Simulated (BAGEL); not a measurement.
# A workflow on singlet C2H6B+

We compute a single-point energy (singlet C2H6B+, HF/def2-SVP), then a single-point energy (doublet C2H6B, NEVPT2(3,3)/def2-SVP), then a single-point energy (doublet C2H6B, CASPT2(3,3)/def2-SVP) of C2H6B. 

Program for the calculation: BAGEL 1.2.2.

6 further runs of the same task are left out: 6 set aside as unsound or not needed.

### Step 1. The structure to begin with

C2H6B+ has 9 atoms, charge +1, and is taken as a singlet. As SMILES of the parent species, `[BH]CC`. One bond was lengthened or shortened from a relaxed shape. That shape belongs to the parent species and isn't relaxed for this state.

Bond lengths: B1–C2 1.537 Å, C2–C3 1.524 Å, B1–H4 1.017 Å, C2–H5 1.103 Å, C2–H6 1.103 Å, C3–H7 1.093 Å, C3–H8 1.092 Å, C3–H9 1.092 Å. Some angles: B1–C2–C3 119.1°, B1–C2–H5 105.7°, B1–C2–H6 105.7°, C3–C2–H5 110.9°, C3–C2–H6 110.9°, C2–B1–H4 127.6°, C2–C3–H7 111.8°, C2–C3–H8 110.9°, C2–C3–H9 110.9°, H5–C2–H6 103.0°.

### Step 2. A single-point energy at HF/def2-SVP (density fitting with svp-jkfit) (run 1)

File input.json:

```json
{ "bagel": [

{
  "title": "molecule",
  "basis": "svp",
  "df_basis": "svp-jkfit",
  "angstrom": false,
  "geometry": [
    { "atom": "B", "xyz": [    -2.81633821,     1.20145008,    -1.39008254 ] },
    { "atom": "C", "xyz": [     0.00464495,     0.87944074,    -0.77970100 ] },
    { "atom": "C", "xyz": [     0.81193595,    -1.15843991,     1.08961608 ] },
    { "atom": "H", "xyz": [    -3.61995936,     2.47024999,    -2.58949171 ] },
    { "atom": "H", "xyz": [     0.95555513,     0.62262696,    -2.61764863 ] },
    { "atom": "H", "xyz": [     0.66812779,     2.75839543,    -0.16535104 ] },
    { "atom": "H", "xyz": [     2.85964318,    -1.18621888,     1.35455569 ] },
    { "atom": "H", "xyz": [     0.23103414,    -3.02832391,     0.43860543 ] },
    { "atom": "H", "xyz": [    -0.06206239,    -0.85513887,     2.93398878 ] }
  ]
},

{ "title": "hf", "charge": 1 },

{ "title": "print", "file": "orbitals.molden", "orbitals": true }

]}
```

Launch:

```
$ BAGEL_NUM_THREADS=1 BAGEL input.json > input.out
```

What it wrote:

```text
* using 1 threads per process

  ===============================================================
  ===============================================================

  *** Geometry ***

  { "atom" : "B", "xyz" : [     -2.816338,      1.201450,     -1.390083 ] },
  { "atom" : "C", "xyz" : [      0.004645,      0.879441,     -0.779701 ] },
  { "atom" : "C", "xyz" : [      0.811936,     -1.158440,      1.089616 ] },
  { "atom" : "H", "xyz" : [     -3.619959,      2.470250,     -2.589492 ] },
  { "atom" : "H", "xyz" : [      0.955555,      0.622627,     -2.617649 ] },
  { "atom" : "H", "xyz" : [      0.668128,      2.758395,     -0.165351 ] },
  { "atom" : "H", "xyz" : [      2.859643,     -1.186219,      1.354556 ] },
  { "atom" : "H", "xyz" : [      0.231034,     -3.028324,      0.438605 ] },
  { "atom" : "H", "xyz" : [     -0.062062,     -0.855139,      2.933989 ] },

  Number of auxiliary basis functions:      333

  Since a DF basis is specified, we compute 2- and 3-index integrals:
    o Being stored without compression. Storage requirement is 0.014 GB

  Number of basis functions:       72
  Number of electrons      :       23

    * METHOD: MOLECULE                             0.10

  *** RHF ***

  === Nuclear Repulsion ===
    63.7042591111

      * DIIS with orbital gradients will be used.

  === RHF iteration (svp) ===
      0       -103.35099451          0.01593974           0.02
      1       -103.44850005          0.00697289           0.02
      2       -103.46280635          0.00177657           0.02
      3       -103.46432670          0.00029316           0.02
      4       -103.46439889          0.00011081           0.02
      5       -103.46441232          0.00005050           0.02
      6       -103.46441508          0.00001809           0.02
      7       -103.46441555          0.00000501           0.02
      8       -103.46441558          0.00000115           0.02
      9       -103.46441558          0.00000038           0.02
     10       -103.46441558          0.00000013           0.02
     11       -103.46441558          0.00000005           0.02
     12       -103.46441558          0.00000002           0.02
     13       -103.46441558          0.00000001           0.02
    * SCF iteration converged.

    * Permanent dipole moment:
           (    1.663583,    -0.640889,     0.752614) a.u.

    * METHOD: HF                                   0.32

    * METHOD: PRINT                                0.01

  ===============================================================
```

It took 0.61 s on 1 thread of Arm Neoverse V2, shared host; peak memory 0.081 GiB.

### Step 3. Doublet neutral C2H6B: a single-point energy at NEVPT2(3,3)/def2-SVP (density fitting with svp-jkfit) (run 2)

File job.json:

```json
{ "bagel": [

{
  "title": "molecule",
  "basis": "svp",
  "df_basis": "svp-jkfit",
  "angstrom": "false",
  "geometry": [
    { "atom": "B", "xyz": [    -2.81633821,     1.20145008,    -1.39008254 ] },
    { "atom": "C", "xyz": [     0.00464495,     0.87944074,    -0.77970100 ] },
    { "atom": "C", "xyz": [     0.81193595,    -1.15843991,     1.08961608 ] },
    { "atom": "H", "xyz": [    -3.61995936,     2.47024999,    -2.58949171 ] },
    { "atom": "H", "xyz": [     0.95555513,     0.62262696,    -2.61764863 ] },
    { "atom": "H", "xyz": [     0.66812779,     2.75839543,    -0.16535104 ] },
    { "atom": "H", "xyz": [     2.85964318,    -1.18621888,     1.35455569 ] },
    { "atom": "H", "xyz": [     0.23103414,    -3.02832391,     0.43860543 ] },
    { "atom": "H", "xyz": [    -0.06206239,    -0.85513887,     2.93398878 ] }
  ]
},

{
  "title": "hf",
  "charge": 1
},

{
  "title": "casscf",
  "nstate": 1,
  "nact": 3,
  "nclosed": 10,
  "nspin": 1,
  "active": [6, 12, 21],
  "maxiter": 200,
  "natocc": "true"
},

{
  "title": "nevpt2",
  "nstate": 1,
  "nact": 3,
  "nclosed": 10,
  "nspin": 1,
  "active": [6, 12, 21],
  "maxiter": 200,
  "natocc": "true",
  "ncore": 3
},

{
  "title": "print",
  "file": "orbitals.molden",
  "orbitals": "true"
}

]}
```

Launch:

```
$ BAGEL_NUM_THREADS=1 BAGEL job.json > job.out
```

What it wrote:

```text
* using 1 threads per process

  ===============================================================
  ===============================================================

  *** Geometry ***

  { "atom" : "B", "xyz" : [     -2.816338,      1.201450,     -1.390083 ] },
  { "atom" : "C", "xyz" : [      0.004645,      0.879441,     -0.779701 ] },
  { "atom" : "C", "xyz" : [      0.811936,     -1.158440,      1.089616 ] },
[... 5 lines of this table left out ...]
  { "atom" : "H", "xyz" : [     -0.062062,     -0.855139,      2.933989 ] },

  Number of auxiliary basis functions:      333

  Since a DF basis is specified, we compute 2- and 3-index integrals:
    o Being stored without compression. Storage requirement is 0.014 GB

  Number of basis functions:       72
  Number of electrons      :       23

    * METHOD: MOLECULE                             0.09

  *** RHF ***

  === Nuclear Repulsion ===
    63.7042591111

      * DIIS with orbital gradients will be used.

  === RHF iteration (svp) ===
      0       -103.35099451          0.01593974           0.02
      1       -103.44850005          0.00697289           0.02
      2       -103.46280635          0.00177657           0.02
[... 10 lines of this table left out ...]
     13       -103.46441558          0.00000001           0.02
    * SCF iteration converged.

    * Permanent dipole moment:
           (    1.663583,    -0.640889,     0.752614) a.u.

    * METHOD: HF                                   0.32

  ---------------------------
      CASSCF calculation
  ---------------------------

    ==== Active orbitals : =====
         Orbital 6
         Orbital 12
         Orbital 21
    ============================

    * nstate   :      1
    * nclosed  :     10
    * nact     :      3
    * nvirt    :     59
  === CASSCF iteration (svp) ===

    * Using the second-order algorithm

      0  0      -103.70732838     1.72e-02      0.01

      1  0      -103.74127776     9.42e-04      0.13
[... 19 lines of this table left out ...]
     11  0      -103.74978502     6.65e-09      0.10

    * Second-order optimization converged. *

     guess   0:   closed 1..                  open .1.

  === FCI iteration ===

      0  0      -103.73970569     4.87e-02      0.00
      1  0      -103.74976490     1.66e-03      0.00
      2  0      -103.74978472     1.83e-04      0.00
      3  0      -103.74978502     1.42e-05      0.00
      4  0      -103.74978502     2.85e-07      0.00
      5  0      -103.74978502     5.23e-08      0.00
      6  0 *    -103.74978502     2.91e-11      0.00

     * ci vector, state   0, <S^2> = 0.7500
       2a.     0.9975724117
       .a2     0.0646281698

    * METHOD: CASSCF                               1.39

    * freezing 3 orbitals

  === DF-NEVPT2 calculation ===

    * 3-index integral transformation done
    * assembly done

      NEVPT2 correlation energy:   -0.3377597646      0.09

          (+0)     -0.2920877442
          (+0)'    -0.0045041067
          (+1)     -0.0050458867
          (+1)'    -0.0000976044
          (+2)     -0.0001070384
          (-1)     -0.0170032792
          (-1)'    -0.0033260179
          (-2)     -0.0155880870

      NEVPT2 total energy:       -104.0875447865

    * METHOD: NEVPT2                               0.14

    * METHOD: PRINT                                0.01

  ===============================================================
```

Run time: 2.1 s. Hardware: 1 thread of Arm Neoverse V2, shared host; peak memory 0.14 GiB.

### Step 4. Doublet neutral C2H6B: a single-point energy at CASPT2(3,3)/def2-SVP (density fitting with svp-jkfit) (run 3)

File input.json:

```json
{ "bagel" : [

{
  "title" : "molecule",
  "basis" : "svp",
  "df_basis" : "svp-jkfit",
  "geometry" : [
    { "atom" : "B", "xyz" : [ -2.81633821,  1.20145008, -1.39008254 ] },
    { "atom" : "C", "xyz" : [  0.00464495,  0.87944074, -0.77970100 ] },
    { "atom" : "C", "xyz" : [  0.81193595, -1.15843991,  1.08961608 ] },
    { "atom" : "H", "xyz" : [ -3.61995936,  2.47024999, -2.58949171 ] },
    { "atom" : "H", "xyz" : [  0.95555513,  0.62262696, -2.61764863 ] },
    { "atom" : "H", "xyz" : [  0.66812779,  2.75839543, -0.16535104 ] },
    { "atom" : "H", "xyz" : [  2.85964318, -1.18621888,  1.35455569 ] },
    { "atom" : "H", "xyz" : [  0.23103414, -3.02832391,  0.43860543 ] },
    { "atom" : "H", "xyz" : [ -0.06206239, -0.85513887,  2.93398878 ] }
  ]
},
{
  "title" : "hf",
  "charge" : 1
},
{
  "title" : "casscf",
  "nstate" : 1,
  "nact" : 3,
  "nclosed" : 10,
  "nspin" : 1,
  "active" : [6, 12, 21],
  "maxiter" : 200,
  "natocc" : true
},
{
  "title" : "print",
  "file" : "orbitals.molden",
  "orbitals" : true
},
{
  "title" : "smith",
  "method" : "caspt2",
  "ms" : true,
  "xms" : true,
  "sssr" : true,
  "shift" : 0.2,
  "shift_imag" : true,
  "ncore" : 3
}

]}
```

Launch:

```
$ BAGEL_NUM_THREADS=1 BAGEL input.json > input.out
```

What it wrote:

```text
* using 1 threads per process

  ===============================================================
  ===============================================================

  *** Geometry ***

  { "atom" : "B", "xyz" : [     -2.816338,      1.201450,     -1.390083 ] },
  { "atom" : "C", "xyz" : [      0.004645,      0.879441,     -0.779701 ] },
  { "atom" : "C", "xyz" : [      0.811936,     -1.158440,      1.089616 ] },
[... 5 lines of this table left out ...]
  { "atom" : "H", "xyz" : [     -0.062062,     -0.855139,      2.933989 ] },

  Number of auxiliary basis functions:      333

  Since a DF basis is specified, we compute 2- and 3-index integrals:
    o Being stored without compression. Storage requirement is 0.014 GB

  Number of basis functions:       72
  Number of electrons      :       23

    * METHOD: MOLECULE                             0.09

  *** RHF ***

  === Nuclear Repulsion ===
    63.7042591111

      * DIIS with orbital gradients will be used.

[... 6 lines left out ...]
    * SCF iteration converged.
[... 1 line left out ...]
    * Permanent dipole moment:
[... 28 lines left out ...]
    * Second-order optimization converged. *
[... 13 lines left out ...]
     * ci vector, state   0, <S^2> = 0.7500
[... 16 lines left out ...]
    * Zeroth order energy : state  0       -1.2914227923
[... 3 lines left out ...]
      -------------------------------------------  CASPT2 iteration  ---------------------------------------------------
       #      aibj      arbs      arbi      airj      risj      airs      arst      rist         Etot      error   time
      ------------------------------------------------------------------------------------------------------------------

       0  -0.29143  -0.01931  -0.01847  -0.00606  -0.00018  -0.00445  -0.00331  -0.00009   -0.3432888  0.0015627   0.04
       1  -0.29167  -0.01937  -0.01853  -0.00616  -0.00020  -0.00457  -0.00340  -0.00009   -0.3439971  0.0002868   0.04
       2  -0.29167  -0.01938  -0.01854  -0.00617  -0.00020  -0.00457  -0.00340  -0.00009   -0.3440235  0.0000548   0.04
       3  -0.29167  -0.01937  -0.01854  -0.00617  -0.00020  -0.00457  -0.00341  -0.00009   -0.3440243  0.0000112   0.04
       4  -0.29167  -0.01938  -0.01854  -0.00617  -0.00020  -0.00457  -0.00340  -0.00009   -0.3440243  0.0000025   0.04
       5  -0.29167  -0.01938  -0.01854  -0.00617  -0.00020  -0.00457  -0.00340  -0.00009   -0.3440243  0.0000005   0.04

      ------------------------------------------------------------------------------------------------------------------

    * CASPT2 energy : state  0     -104.0956903228
        w/o shift correction       -104.0938093292
        reference weight              0.8937715723

    * METHOD: SMITH                                0.32

  ===============================================================
```

Wall time 2.2 s (1 thread of Arm Neoverse V2, shared host); peak memory 0.14 GiB.

### Step 5. Results

| quantity | value |
| --- | --- |
| run 1, HF/def2-SVP: total energy | -103.46442 Eh |
| run 1, HF/def2-SVP: HOMO energy | -18.96 eV |
| run 1, HF/def2-SVP: LUMO energy | -6.44 eV |
| run 1, HF/def2-SVP: HOMO–LUMO gap | 12.53 eV |
| doublet neutral C2H6B, run 2: total energy | -104.08754 Eh |
| doublet neutral C2H6B, run 3: total energy | -104.09569 Eh |
